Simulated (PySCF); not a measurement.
C4H5F.
Atom-mapped SMILES: `[F:1][C@H:2]1[CH:3]=[CH:4][CH2:5]1` (hydrogens: H6 on C2; H7 on C3; H8 on C4; H9, H10 on C5)

The same species was optimised twice, with GFN2-xTB and with PBE0-D3(BJ)/def2-SVP (PySCF), and the same property calculations (PySCF, gas phase) were run on both structures.

| coordinate | GFN2-xTB | PBE0-D3(BJ)/def2-SVP | change |
| --- | --- | --- | --- |
| C4–H8 (Å) | 1.074 | 1.094 | +0.020 |
| C3–H7 (Å) | 1.073 | 1.092 | +0.019 |
| C5–H9 (Å) | 1.089 | 1.103 | +0.014 |
| C5–H10 (Å) | 1.088 | 1.101 | +0.013 |
| C3=C4 (Å) | 1.330 | 1.342 | +0.012 |
| C2–H6 (Å) | 1.094 | 1.105 | +0.011 |
| C4–C5 (Å) | 1.505 | 1.511 | +0.006 |
| F1–C2 (Å) | 1.373 | 1.369 | -0.004 |
| C2–C5 (Å) | 1.550 | 1.553 | +0.003 |
| C2–C3 (Å) | 1.506 | 1.505 | -0.001 |
| C5–C2–H6 (°) | 115.8 | 113.7 | -2.1 |
| C3–C2–H6 (°) | 116.2 | 114.5 | -1.7 |
| C2–C5–H10 (°) | 113.0 | 111.5 | -1.5 |
| C2–C3–H7 (°) | 131.2 | 132.5 | +1.3 |
| F1–C2–H6 (°) | 106.6 | 107.8 | +1.2 |
| C2–C5–H9 (°) | 115.7 | 117.0 | +1.3 |
| C4–C5–H9 (°) | 116.6 | 117.7 | +1.1 |
| C3–C4–H8 (°) | 134.2 | 133.2 | -1.0 |

Rotational constants: A = 11149, B = 4870, C = 3838 MHz (GFN2-xTB) against A = 11159, B = 4832, C = 3782 MHz (PBE0-D3(BJ)/def2-SVP).

On the GFN2-xTB structure: lowest singlet, TDDFT (eV) 7.10 [wB97X-D/def2-SVPD]; lowest triplet, Tamm–Dancoff (eV) 4.47 [wB97X-D/def2-SVPD]; isotropic polarisability (au) 45.0 [wB97X-D/def2-SVPD]; HOMO (eV) -9.68 [wB97X-D/def2-SVPD]; LUMO (eV) 1.66 [wB97X-D/def2-SVPD]; dipole (D) 2.01 [wB97X-D/def2-SVPD]; HOMO (eV) -7.80 [PBE0/pcSseg-1]; LUMO (eV) -0.10 [PBE0/pcSseg-1]; dipole (D) 1.88 [PBE0/pcSseg-1]; GIAO shielding of F1 (ppm) 369.4 [PBE0/pcSseg-1]; GIAO shielding of C2 (ppm) 96.4 [PBE0/pcSseg-1]; GIAO shielding of C3 (ppm) 39.6 [PBE0/pcSseg-1]; GIAO shielding of C4 (ppm) 37.3 [PBE0/pcSseg-1]; GIAO shielding of C5 (ppm) 144.4 [PBE0/pcSseg-1]; F1s of F1 (eV) 692.18 [delta-SCF UKS SCAN, pcX-2 on the ionised atom, pcseg-1 elsewhere, spin-free X2C]; C1s of C2 (eV) 293.04 [delta-SCF UKS SCAN, pcX-2 on the ionised atom, pcseg-1 elsewhere, spin-free X2C]; C1s of C3 (eV) 290.57 [delta-SCF UKS SCAN, pcX-2 on the ionised atom, pcseg-1 elsewhere, spin-free X2C]; C1s of C4 (eV) 290.85 [delta-SCF UKS SCAN, pcX-2 on the ionised atom, pcseg-1 elsewhere, spin-free X2C]; C1s of C5 (eV) 291.00 [delta-SCF UKS SCAN, pcX-2 on the ionised atom, pcseg-1 elsewhere, spin-free X2C].

Task: What do these properties become on the PBE0-D3(BJ)/def2-SVP structure?

Result: 
```json
{"property": "lowest singlet, TDDFT (eV)", "level": "wB97X-D/def2-SVPD", "on GFN2-xTB": "7.10", "on PBE0-D3(BJ)/def2-SVP": "7.05", "change": "-0.05"}
{"property": "lowest triplet, Tamm–Dancoff (eV)", "level": "wB97X-D/def2-SVPD", "on GFN2-xTB": "4.47", "on PBE0-D3(BJ)/def2-SVP": "4.37", "change": "-0.10"}
{"property": "isotropic polarisability (au)", "level": "wB97X-D/def2-SVPD", "on GFN2-xTB": "45.0", "on PBE0-D3(BJ)/def2-SVP": "45.8", "change": "+0.8"}
{"property": "HOMO (eV)", "level": "wB97X-D/def2-SVPD", "on GFN2-xTB": "-9.68", "on PBE0-D3(BJ)/def2-SVP": "-9.63", "change": "+0.05"}
{"property": "LUMO (eV)", "level": "wB97X-D/def2-SVPD", "on GFN2-xTB": "1.66", "on PBE0-D3(BJ)/def2-SVP": "1.61", "change": "-0.05"}
{"property": "dipole (D)", "level": "wB97X-D/def2-SVPD", "on GFN2-xTB": "2.01", "on PBE0-D3(BJ)/def2-SVP": "2.00", "change": "-0.01"}
{"property": "energy, GFN2-xTB geometry as zero (kcal/mol)", "level": "wB97X-D/def2-SVPD", "on GFN2-xTB": "0.0", "on PBE0-D3(BJ)/def2-SVP": "-0.6", "change": "-0.6"}
{"property": "HOMO (eV)", "level": "PBE0/pcSseg-1", "on GFN2-xTB": "-7.80", "on PBE0-D3(BJ)/def2-SVP": "-7.75", "change": "+0.05"}
{"property": "LUMO (eV)", "level": "PBE0/pcSseg-1", "on GFN2-xTB": "-0.10", "on PBE0-D3(BJ)/def2-SVP": "-0.15", "change": "-0.05"}
{"property": "dipole (D)", "level": "PBE0/pcSseg-1", "on GFN2-xTB": "1.88", "on PBE0-D3(BJ)/def2-SVP": "1.88", "change": "0.00"}
{"property": "energy, GFN2-xTB geometry as zero (kcal/mol)", "level": "PBE0/pcSseg-1", "on GFN2-xTB": "0.0", "on PBE0-D3(BJ)/def2-SVP": "-0.4", "change": "-0.4"}
{"property": "GIAO shielding of F1 (ppm)", "level": "PBE0/pcSseg-1", "on GFN2-xTB": "369.4", "on PBE0-D3(BJ)/def2-SVP": "364.1", "change": "-5.3"}
{"property": "GIAO shielding of C2 (ppm)", "level": "PBE0/pcSseg-1", "on GFN2-xTB": "96.4", "on PBE0-D3(BJ)/def2-SVP": "96.8", "change": "+0.4"}
{"property": "GIAO shielding of C3 (ppm)", "level": "PBE0/pcSseg-1", "on GFN2-xTB": "39.6", "on PBE0-D3(BJ)/def2-SVP": "36.1", "change": "-3.5"}
{"property": "GIAO shielding of C4 (ppm)", "level": "PBE0/pcSseg-1", "on GFN2-xTB": "37.3", "on PBE0-D3(BJ)/def2-SVP": "36.0", "change": "-1.3"}
{"property": "GIAO shielding of C5 (ppm)", "level": "PBE0/pcSseg-1", "on GFN2-xTB": "144.4", "on PBE0-D3(BJ)/def2-SVP": "141.9", "change": "-2.5"}
{"property": "F1s of F1 (eV)", "level": "delta-SCF UKS SCAN, pcX-2 on the ionised atom, pcseg-1 elsewhere, spin-free X2C", "on GFN2-xTB": "692.18", "on PBE0-D3(BJ)/def2-SVP": "692.24", "change": "+0.06"}
{"property": "C1s of C2 (eV)", "level": "delta-SCF UKS SCAN, pcX-2 on the ionised atom, pcseg-1 elsewhere, spin-free X2C", "on GFN2-xTB": "293.04", "on PBE0-D3(BJ)/def2-SVP": "293.10", "change": "+0.06"}
{"property": "C1s of C3 (eV)", "level": "delta-SCF UKS SCAN, pcX-2 on the ionised atom, pcseg-1 elsewhere, spin-free X2C", "on GFN2-xTB": "290.57", "on PBE0-D3(BJ)/def2-SVP": "290.61", "change": "+0.04"}
{"property": "C1s of C4 (eV)", "level": "delta-SCF UKS SCAN, pcX-2 on the ionised atom, pcseg-1 elsewhere, spin-free X2C", "on GFN2-xTB": "290.85", "on PBE0-D3(BJ)/def2-SVP": "290.90", "change": "+0.05"}
{"property": "C1s of C5 (eV)", "level": "delta-SCF UKS SCAN, pcX-2 on the ionised atom, pcseg-1 elsewhere, spin-free X2C", "on GFN2-xTB": "291.00", "on PBE0-D3(BJ)/def2-SVP": "291.07", "change": "+0.07"}
```

The heavy atoms differ by 0.022 Å rms after alignment. Among all bonds C3–H7 and C4–H8 change most and about equally (+0.019 to +0.020 Å). Changes are differences of the printed values. Neither structure is proved a minimum here.

Note: wB97X-D ran without an empirical dispersion term, which enters the total energy and its gradient alone.

Timing: 7 timed runs behind this (inputs of 10 atoms) took 6.4 to 58 s of wall time each (median 21 s), on one thread of Arm Neoverse N1 (where recorded). Among them: PBE0/pcSseg-1 NMR shielding (2 runs), 6.4 to 16 s each; PBE0-D3(BJ)/def2-SVP geometry optimisation, 15 s; TDDFT wB97X-D/def2-SVPD (2 runs), 21 to 24 s each. The times give a sense of scale, and aren't a controlled comparison. Some hosts were shared with other jobs, which can slow a run.
